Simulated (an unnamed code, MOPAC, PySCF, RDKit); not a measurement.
Noncovalent pair: H2O (SMILES O) (first 3 atoms) with C2H4 (SMILES C=C); geometry from B3LYP-D3(BJ)/def2-TZVP, rigid monomers moved along the line of their centres of mass till H3···C5 is 2.83 Å.
(charge 0, multiplicity 1):
```xyz
9

O      0.137     0.073    -0.507
H     -0.677     0.522    -0.758
H      0.116     0.040     0.459
C     -0.325    -0.595     3.185
C      0.303     0.572     3.236
H     -1.405    -0.664     3.247
H      0.215    -1.529     3.084
H      1.383     0.641     3.178
H     -0.237     1.505     3.340
```

```tsv
level	interaction energy (meV)	minus MP2/CBS(aug-cc-pVDZ, aug-cc-pVTZ) + ΔCCSD(T)/aug-cc-pVDZ	cost
UFF	-10.8	82.3	-
AM1	-22.9	70.1	-
HF/STO-3G (no counterpoise)	-29.0	64.1	-
HF/3-21G (no counterpoise)	-113.1	-20.1	-
HF/aug-cc-pVTZ	-56.1	37.0	-
r2SCAN/def2-TZVPPD	-94.4	-1.3	×1
r2SCAN-D3(BJ)/def2-TZVPPD	-105.1	-12.0	×1
r2SCAN-D4/def2-TZVPPD	-103.0	-9.9	×1
PBE0/def2-TZVPPD	-86.1	7.0	×1
M06-2X/6-31G* (no counterpoise)	-122.3	-29.2	-
wB97M-V/def2-TZVPPD	-96.4	-3.3	×3
MP2/aug-cc-pVDZ	-87.0	6.1	-
CCSD(T)/aug-cc-pVDZ	-82.3	10.8	×4
MP2/CBS(aug-cc-pVDZ, aug-cc-pVTZ) + ΔCCSD(T)/aug-cc-pVDZ	-93.1	0.0	×5
```

 The comparison column counts from a level with limits of its own.

The rows run from -122.3 (M06-2X/6-31G* (no counterpoise)) to -10.8 meV (UFF). The dispersion term adds -10.7 in r2SCAN-D3(BJ), -8.6 in r2SCAN-D4. The 3 functionals in def2-TZVPPD without D3 or D4 span 10.3, from wB97M-V to PBE0.

Counterpoise-corrected where a basis set is named; no monomer relaxation. Rows marked so take none. RDKit's UFF carries no charges.

Correlated levels freeze the cores. CBS(a, b) extrapolates the correlation energy as X⁻³ and adds the Hartree–Fock energy of set b. Rows in 3-21G, 6-31G*, STO-3G carry no dispersion term and start afresh at each structure (6-31G* with six Cartesian d functions). The state that AM1 reach isn't checked.

Programs: the unnamed code with Gaussian orbitals; MOPAC for AM1 (differences of heats of formation); PySCF for 3-21G rows, 6-31G* rows, STO-3G rows, the dispersion terms; RDKit for the force fields. Values without a source in brackets are computed.

Costs are rough ratios of core time to PBE/def2-TZVPPD (about 4 s over the structures, on one shared machine); a dash marks a level with no comparable run of its own.
